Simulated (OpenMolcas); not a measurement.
# CH5BO (SMILES CBO), step by step, part 2 of 3

OpenMolcas 26.06. The steps go on from the part before.

## (4) A geometry optimisation at CASSCF(6,6)/ANO-XS-VDZP (DKH2, RICD fitting) (run 3)

step3.input reads:

```
* CH5BO CASSCF
&GATEWAY
XBAS
C.ANO-XS-VDZP
B.ANO-XS-VDZP
O.ANO-XS-VDZP
H.ANO-XS-VDZP
End of Basis
ZMAT
C1
B2 1 1.558562
O3 2 1.356574 1 119.43681
H4 1 1.091635 2 113.37734 3 -0.00769
H5 1 1.095844 4 108.73921 2 122.90234
H6 1 1.095819 4 108.74515 5 114.19952
H7 2 1.206787 3 118.74675 1 -179.96278
H8 3 0.95985 2 113.1011 7 0.00152
End of ZMAT
RICD
Finite
>>> COPY $CurrDir/step2.RasOrb $Project.RasOrb
>>> EXPORT MOLCAS_MAXITER=40
>>> Do While
&SEWARD
Relativistic
R02E00
&RASSCF
FileOrb
$Project.RasOrb
Spin
1
Nactel
6 0 0
Inactive
9
Ras2
6
OrbListing
Nothing
&SLAPAF
>>> EndDo
```

Launch:

```sh
export MOLCAS_MEM=1860
pymolcas step3.input > step3.log
```

What it wrote:

```text
--- Start Module: gateway ---

                                              &GATEWAY

                       available to each process: 1.9 GB of memory, 1 thread

++    Symmetry information:
      ---------------------

                    Character Table for C1

                             E
                    a        1  x, y, xy, Rz, z, xz, Ry, yz, Rx, I
--

++    Basis set information:
      ----------------------

      Basis set label: C.ANO-XS...3S2P1D.

      Electronic valence basis set:
      ------------------
      Associated Effective Charge   6.000000 au
      Associated Actual Charge      6.000000 au
      Nuclear Model: Finite nucleus - Gaussian distribution
        Gaussian exponent, Xi/bohr**(-2):  6.80775E+08

      Shell  nPrim  nBasis  Cartesian Spherical Contaminant
         s       8       3        X
         p       4       2        X
         d       1       1                 X

      Basis set label: B.ANO-XS...3S2P1D.

      Electronic valence basis set:
      ------------------
      Associated Effective Charge   5.000000 au
      Associated Actual Charge      5.000000 au
      Nuclear Model: Finite nucleus - Gaussian distribution
        Gaussian exponent, Xi/bohr**(-2):  7.11787E+08

      Shell  nPrim  nBasis  Cartesian Spherical Contaminant
         s       8       3        X
         p       4       2        X
         d       1       1                 X

      Basis set label: O.ANO-XS...3S2P1D.

      Electronic valence basis set:
      ------------------
      Associated Effective Charge   8.000000 au
      Associated Actual Charge      8.000000 au
      Nuclear Model: Finite nucleus - Gaussian distribution
        Gaussian exponent, Xi/bohr**(-2):  5.86314E+08

      Shell  nPrim  nBasis  Cartesian Spherical Contaminant
         s       8       3        X
         p       4       2        X
         d       1       1                 X

      Basis set label: H.ANO-XS...2S1P.

      Electronic valence basis set:
      ------------------
      Associated Effective Charge   1.000000 au
      Associated Actual Charge      1.000000 au
      Nuclear Model: Finite nucleus - Gaussian distribution
        Gaussian exponent, Xi/bohr**(-2):  2.12482E+09

      Shell  nPrim  nBasis  Cartesian Spherical Contaminant
         s       4       2        X
         p       1       1        X
--

++    Molecular structure info:
      -------------------------

                    ************************************************
                    **** Cartesian Coordinates / bohr, angstrom ****
                    ************************************************

     Center  Label                x              y              z                     x              y              z
        1      C1               0.000000       0.000000       0.000000              0.000000       0.000000       0.000000
        2      B2               0.000000       0.000000       2.945255              0.000000       0.000000       1.558562
        3      O3               2.232594       0.000000       4.205148              1.181438       0.000000       2.225268
[... 4 lines of this table left out ...]
        8      H8               2.032429       0.001040       6.007923              1.075515       0.000550       3.179256

                    ***************************************
                    *    InterNuclear Distances / bohr    *
                    ***************************************

               1 C1            2 B2            3 O3            4 H4            5 H5            6 H6
    1 C1       0.000000
    2 B2       2.945255        0.000000
    3 O3       4.761066        2.563553        0.000000
    4 H4       2.062891        4.213262        5.035100        0.000000
    5 H5       2.070845        4.143413        6.129840        3.359870        0.000000
    6 H6       2.070798        4.143217        6.129534        3.359957        3.293004        0.000000
    7 H7       4.577906        2.280497        4.170825        6.272258        5.211237        5.211973
    8 H8       6.342390        3.675690        1.813854        6.827859        7.568998        7.569154

               7 H7            8 H8
    7 H7       0.000000
    8 H8       4.384521        0.000000

                    *******************************************
                    *    InterNuclear Distances / angstrom    *
                    *******************************************

               1 C1            2 B2            3 O3            4 H4            5 H5            6 H6
    1 C1       0.000000
    2 B2       1.558562        0.000000
    3 O3       2.519447        1.356574        0.000000
    4 H4       1.091635        2.229562        2.664460        0.000000
    5 H5       1.095844        2.192600        3.243772        1.777967        0.000000
    6 H6       1.095819        2.192496        3.243610        1.778012        1.742583        0.000000
    7 H7       2.422523        1.206787        2.207105        3.319136        2.757668        2.758057
    8 H8       3.356248        1.945092        0.959850        3.613148        4.005341        4.005424

               7 H7            8 H8
    7 H7       0.000000
    8 H8       2.320189        0.000000

[... 91 lines left out ...]
      Nuclear repulsion energy =   66.59260601
[... 68 lines left out ...]
                                         RASSCF iterations: Energy and convergence statistics
[... 9 lines left out ...]
      Convergence after 20 iterations
[... 7 lines left out ...]
      Note: transformation to natural orbitals
[... 2 lines left out ...]
      printout of CI-coefficients larger than  0.05 for root  1
      energy=    -140.539755
      conf/sym  111111     Coeff  Weight
[... 8 lines left out ...]
      Natural orbitals and occupation numbers for root  1
[... 3 lines left out ...]
      *                                                    Final results                                                     *
[... 2 lines left out ...]
++    Final optimization conditions:
[... 3 lines left out ...]
      RASSCF energy for state  1                   -140.53975519
[... 9 lines left out ...]
      Final state energy(ies):
[... 2 lines left out ...]
::    RASSCF root number  1 Total energy:   -140.53975519
      Von Neumann Entropy (Root   1) =  0.26504
[... 28 lines left out ...]
      Dipole Moment (debye):
[... 47 lines left out ...]
      Natural orbitals for root   1 are written to the RASORB.1 file
      Spin density orbitals for root   1 are written to the SPDORB.1 file
[... 85 lines left out ...]
 Convergence test a la Schlegel.
 Convergence criterion on gradient/para.<=: 3.0E-04
 Convergence criterion on step/parameter<=: 3.0E-04
 Convergence criterion on energy change <=: 0.0E+00
[... 17 lines left out ...]
  force constant weighted redundant internal coordinates.
[... 16 lines left out ...]
Iter      Energy       Change     Norm      Max    Element    Max     Element     Final Energy Update Update   Index
[... 4 lines left out ...]
       +  Value      Threshold Converged? +  Value      Threshold Converged? +
[... 6 lines left out ...]
 Convergence not reached yet!
[... 129 lines left out ...]
Iter      Energy       Change     Norm      Max    Element    Max     Element     Final Energy Update Update   Index
[... 5 lines left out ...]
       +  Value      Threshold Converged? +  Value      Threshold Converged? +
[... 6 lines left out ...]
 Convergence not reached yet!
[... 67 lines left out ...]
Iter      Energy       Change     Norm      Max    Element    Max     Element     Final Energy Update Update   Index
[... 6 lines left out ...]
       +  Value      Threshold Converged? +  Value      Threshold Converged? +
[... 6 lines left out ...]
 Convergence not reached yet!
[... 67 lines left out ...]
Iter      Energy       Change     Norm      Max    Element    Max     Element     Final Energy Update Update   Index
[... 7 lines left out ...]
       +  Value      Threshold Converged? +  Value      Threshold Converged? +
[... 6 lines left out ...]
 Convergence not reached yet!
[... 67 lines left out ...]
Iter      Energy       Change     Norm      Max    Element    Max     Element     Final Energy Update Update   Index
[... 8 lines left out ...]
       +  Value      Threshold Converged? +  Value      Threshold Converged? +
[... 6 lines left out ...]
 Convergence not reached yet!
[... 67 lines left out ...]
Iter      Energy       Change     Norm      Max    Element    Max     Element     Final Energy Update Update   Index
[... 9 lines left out ...]
       +  Value      Threshold Converged? +  Value      Threshold Converged? +
[... 6 lines left out ...]
 Convergence not reached yet!
[... 67 lines left out ...]
Iter      Energy       Change     Norm      Max    Element    Max     Element     Final Energy Update Update   Index
[... 10 lines left out ...]
       +  Value      Threshold Converged? +  Value      Threshold Converged? +
[... 6 lines left out ...]
 Geometry is converged in   7 iterations to a Minimum Structure
[... 7 lines left out ...]
  Geometrical information of the final structure
[... 2 lines left out ...]
  NOTE: on convergence the final predicted structure will be printed here.
[... 3 lines left out ...]
 * Nuclear coordinates of the final structure / bohr     *
[... 9 lines left out ...]
 * Nuclear coordinates of the final structure / angstrom *
[... 136 lines left out ...]
      Nuclear repulsion energy =   65.87206948
[... 45 lines left out ...]
++    Optimization specifications:
      ----------------------------

      RASSCF algorithm: LK RI/DF
      Maximum number of macro iterations       200
      Maximum number of SX iterations          100
      Threshold for RASSCF energy            1.000E-08
      Threshold for max MO rotation          1.000E-01
      Threshold for max BLB element          1.000E-04
      Level shift parameter                  5.000E-01
      Make Quasi-Newton update
--
      Starting CI array(s) will be read from file

      File JOBOLD not found -- use JOBIPH.
      The MO-coefficients are taken from the file:
      JOBIPH
      Title:(No title given)

      Total molecular charge    0.00

      ************************************************************************************************************************
      *                                            Wave function control section                                             *
      ************************************************************************************************************************

                                         RASSCF iterations: Energy and convergence statistics
                                         ----------------------------------------------------

          iter iter root      energy       change     param      element    value   shift minimum  type update hh:mm:ss
 Nr of preliminary CI iterations:   1
        1   1    6    1  -140.54087576    0.00E+00   3.57E-05   12  61 1  1.03E-04*  0.00   0.00    SX    NO    0:00:00
        2   1    6    1  -140.54087578   -2.02E-08*  2.13E-05    4  14 1  1.31E-05   0.00   0.00    SX    NO    0:00:00
        3   1    5    1  -140.54087578   -1.95E-09  -2.05E-05   10  25 1  5.60E-06   0.00   0.00    SX    NO    0:00:00
        4   1    5    1  -140.54087578   -4.07E-10  -1.69E-05   10  25 1  3.09E-06   0.00   0.00    SX    NO    0:00:00
      Convergence after  4 iterations
        5   1    5    1  -140.54087578   -2.27E-10  -1.69E-05   10  25 1  1.75E-06   0.00   0.00    SX    NO    0:00:00

      ************************************************************************************************************************
                                                      Wave function printout:
                       occupation of active orbitals, and spin coupling of open shells (u,d: Spin up or down)
      ************************************************************************************************************************

      Note: transformation to natural orbitals
      has been made, which may change the order of the CSFs.

      printout of CI-coefficients larger than  0.05 for root  1
      energy=    -140.540876
      conf/sym  111111     Coeff  Weight
             1  222000  -0.98278 0.96586
            13  220020   0.08313 0.00691
            18  2udud0  -0.05221 0.00273
            29  202200   0.07672 0.00589
            38  ud2u0d   0.06202 0.00385
            46  022002   0.06363 0.00405
            54  uu2d0d   0.05463 0.00298

      Natural orbitals and occupation numbers for root  1
      sym 1:   1.979775   1.974383   1.976186   0.025301   0.024008   0.020347

      ************************************************************************************************************************
      *                                                    Final results                                                     *
      ************************************************************************************************************************

++    Final optimization conditions:
      ------------------------------

      Average CI energy                            -140.54087578
      RASSCF energy for state  1                   -140.54087578
      Super-CI energy                                -0.00000000
      RASSCF energy change                           -0.00000000
      Max change in MO coefficients               1.511E-05
      Max non-diagonal density matrix element    -1.688E-05
      Maximum BLB matrix element                  1.748E-06
      (orbital pair  10,  25 in symmetry   1)
      Norm of electronic gradient            5.245E-06
--

      Final state energy(ies):
      ------------------------

::    RASSCF root number  1 Total energy:   -140.54087578
      Von Neumann Entropy (Root   1) =  0.27364

      Mulliken population analysis for root number:  1
      -----------------------------------------------

++    Molecular charges:
      ------------------

      Mulliken charges per centre
      ---------------------------

                C1      B2      O3      H4      H5      H6      H7      H8
      Total    6.5341  4.9676  8.2981  0.8403  0.8435  0.8435  0.9861  0.6868

      N-E     -0.5341  0.0324 -0.2981  0.1597  0.1565  0.1565  0.0139  0.3132

      Total electronic charge=   24.000000

      Total            charge=   -0.000000
--

      Expectation values of various properties for root number:  1
      -----------------------------------------------------------

++    Molecular properties:
      ---------------------

      Charge (e):
                      =   -0.0000
      Dipole Moment (debye):
      Origin of the operator (angstrom)=    0.4352    0.0002    1.2946
                   X= -4.7083E-01               Y=  1.6830E-04               Z=  1.1616E+00           Total=  1.2534E+00
      Quadrupole Moment (debye*angstrom):
      Origin of the operator (angstrom)=    0.4352    0.0002    1.2946
                  XX= -2.1630E+01              XY= -8.9577E-05              XZ=  8.1727E-01              YY= -1.9206E+01
                  YZ=  8.5781E-04              ZZ= -1.5992E+01
      In traceless form (debye*angstrom)
                  XX= -4.0307E+00              XY= -1.3437E-04              XZ=  1.2259E+00              YY= -3.9574E-01
                  YZ=  1.2867E-03              ZZ=  4.4264E+00
--

      LoProp population analysis for root number:  1
      -----------------------------------------------

++    LoProp analysis:
      ----------------

++    Static properties:
      ------------------

      LoProp Charges per center

                   C1       B2       O3       H4       H5       H6       H7       H8
      Nuclear      6.0000   5.0000   8.0000   1.0000   1.0000   1.0000   1.0000   1.0000
      Electronic  -6.5507  -4.6385  -8.5257  -0.8675  -0.8617  -0.8617  -1.0456  -0.6486

      Total       -0.5507   0.3615  -0.5257   0.1325   0.1383   0.1383  -0.0456   0.3514
--

      Natural Bond Order analysis for root number:  1

++    Natural Bond Order analysis
      ---------------------------
      Based on LoProp computed density
      -------------------------------------------------------------------------------------
      Atom A       Atom B       Bond Order
      -------------------------------------------------------------------------------------
      NBO located      1.005 non-bonded electrons on atom C1
      NBO located      0.993 non-bonded electrons on atom B2
      NBO located      0.999 non-bonded electrons on atom O3
      NBO located      0.927 non-bonded electrons on atom O3
      The remaining   10.612 electrons are to be considered as diffuse
--

--

      Average orbitals are written to the RASORB file
      Natural orbitals for root   1 are written to the RASORB.1 file
      Spin density orbitals for root   1 are written to the SPDORB.1 file

--- Stop Module: last_energy /rc=_RC_ALL_IS_WELL_ ---
--- Module last_energy spent 2 seconds ---

>>> END DO

.##################.
.# Happy landing! #.
.##################.

    Timing: Wall=34.10 User=27.43 System=2.96
```

It took 35 s on 1 thread of Intel Xeon Platinum 8259CL at 2.50GHz (Skylake/Cascade Lake), shared host; peak memory 0.085 GiB.

Steps, from the record of the run:

| step | energy from the first frame kept (eV) | largest force (eV/Å) |
| --- | --- | --- |
| 0 | 0.0000 | 1.2937 |
| 1 | -0.0247 | 0.5727 |
| 2 | -0.0302 | 0.1315 |
| 3 | -0.0301 | 0.0991 |
| 4 | -0.0303 | 0.0730 |
| 5 | -0.0305 | 0.0243 |
| 6 | -0.0305 | 0.0029 |

After the run. Bond lengths: C1–B2 1.581 Å, B2–O3 1.386 Å, C1–H4 1.086 Å, C1–H5 1.090 Å, C1–H6 1.090 Å, B2–H7 1.207 Å, O3–H8 0.967 Å. Angles: C1–B2–O3 119.1°, C1–B2–H7 122.0°, O3–B2–H7 118.8°, B2–C1–H4 112.6°, B2–C1–H5 110.1°, B2–C1–H6 110.1°, B2–O3–H8 110.1°, H4–C1–H5 108.7°, H4–C1–H6 108.7°, H5–C1–H6 106.3°.

## (5) The doublet cation: the vertical excitations at MC-PDFT[ftLSDA](5,6)/ANO-XS-VDZP (DKH2, RICD fitting, 3 states averaged) (run 4)

step4.input reads:

```
&GATEWAY
Coord
8
angstrom
C       -0.618600       0.710300      -0.324600
B        0.508800      -0.240100       0.180200
O        0.240700      -1.558300       0.355600
H       -1.568300       0.201200      -0.499400
H       -0.308500       1.205100      -1.251900
H       -0.780500       1.520100       0.395700
H        1.620500       0.163100       0.420800
H        0.998200      -2.058400       0.667700
Basis=ANO-XS-VDZP
Group=NoSym
RICD
&SEWARD
Relativistic=R02E00
&RASSCF
FileOrb=$CurrDir/step2.RasOrb
Spin=2
Nactel=5 0 0
Inactive=9
Ras2=6
CIRoot=3 3 1
OrbListing=Few
&MCPDFT
KSDFT=FT:LSDA
```

Launch:

```sh
export MOLCAS_MEM=1860
pymolcas step4.input > step4.log
```

What it wrote (excerpt; [...] marks lines left out):

```text
[...]
      Basis functions           67
[...]
      Number of active orbitals                  6
[...]
      Spin quantum number                      0.5
[...]
      Active orbitals                            6
[...]
      Number of CSFs                           210
[...]
      Number of root(s) required                 3
[...]
      Convergence after 27 iterations
[...]
      Natural orbitals and occupation numbers for root  1
      sym 1:   1.969341   1.968608   0.030703   0.015812   0.006047   1.009490
      Natural orbitals and occupation numbers for root  2
      sym 1:   0.997138   1.991093   0.003938   0.009967   0.008534   1.989330
      Natural orbitals and occupation numbers for root  3
      sym 1:   1.971596   1.014968   0.028286   0.010063   0.011255   1.963832
[...]
::    RASSCF root number  1 Total energy:   -140.08376752
::    RASSCF root number  2 Total energy:   -140.04747903
::    RASSCF root number  3 Total energy:   -140.00679203
[...]
      Total electronic charge=   23.000000
      Total            charge=    1.000000
[...]
::    MCPDFT root number  1 Total energy:   -140.11360254
::    MCPDFT root number  2 Total energy:   -140.03843929
::    MCPDFT root number  3 Total energy:   -140.03505022
[...]
```

Wall time 14 s (1 thread of Intel Xeon Platinum 8259CL at 2.50GHz (Skylake/Cascade Lake), shared host); peak memory 0.085 GiB.

The roots found:

| excited state | energy (eV) |
| --- | --- |
| 1 | 2.045 |
| 2 | 2.138 |

## (6) Energy and forces at CASPT2[IPEA 0](6,6)/ANO-XS-VDZP (DKH2, RICD fitting, ipea shift 0 Eh, pt2 variant XMS, root 2, 3 states averaged) (run 5)

step5.input reads:

```
* CH5BO CASPT2
&GATEWAY
XBAS
C.ANO-XS-VDZP
B.ANO-XS-VDZP
O.ANO-XS-VDZP
H.ANO-XS-VDZP
End of Basis
ZMAT
C1
B2 1 1.558562
O3 2 1.356574 1 119.43681
H4 1 1.091635 2 113.37734 3 -0.00769
H5 1 1.095844 4 108.73921 2 122.90234
H6 1 1.095819 4 108.74515 5 114.19952
H7 2 1.206787 3 118.74675 1 -179.96278
H8 3 0.95985 2 113.1011 7 0.00152
End of ZMAT
RICD
Finite
&SEWARD
Relativistic=R02E00
&RASSCF
FileOrb=$CurrDir/step2.RasOrb
Spin=1
Nactel=6 0 0
Inactive=9
Ras2=6
CIRoot=3 3 1
RlxRoot=2
OrbListing=Nothing
&CASPT2
XMultistate=all
IPEA=0
Imaginary=0.2
Grdt
RlxRoot=2
&ALASKA
```

Launch:

```sh
export MOLCAS_MEM=1860
pymolcas step5.input > step5.log
```

What it wrote (excerpt; [...] marks lines left out):

```text
--- Start Module: gateway ---
[...]
      Basis functions           67
[...]
      Number of active orbitals                  6
[...]
      Spin quantum number                      0.0
[...]
      Active orbitals                            6
[...]
      Number of CSFs                           175
[...]
      Number of root(s) required                 3
[...]
      Convergence after  4 iterations
[...]
      Natural orbitals and occupation numbers for root  1
      sym 1:   1.997909   1.982354   1.985674   0.018281   0.000662   0.015120
      Natural orbitals and occupation numbers for root  2
      sym 1:   1.965393   1.987340   1.011436   1.011947   0.000724   0.023160
      Natural orbitals and occupation numbers for root  3
      sym 1:   1.967672   1.634763   1.337367   0.365848   0.679612   0.014738
[...]
::    RASSCF root number  1 Total energy:   -140.46972575
::    RASSCF root number  2 Total energy:   -140.18220398
::    RASSCF root number  3 Total energy:   -140.11285821
[...]
      Reference weight:           0.86943
[...]
::    XMS-CASPT2 Root  1     Total energy:   -140.87018759
::    XMS-CASPT2 Root  2     Total energy:   -140.60264265
::    XMS-CASPT2 Root  3     Total energy:   -140.52667486
[...]
--- Start Module: mclr ---
[...]
```

Run time: 14 s. Hardware: 1 thread of Intel Xeon Platinum 8259CL at 2.50GHz (Skylake/Cascade Lake), shared host; peak memory 0.085 GiB.

The roots found:

| excited state | energy (eV) |
| --- | --- |
| 1 | 7.280 |
| 2 | 9.347 |

[end of part 2 of 3]
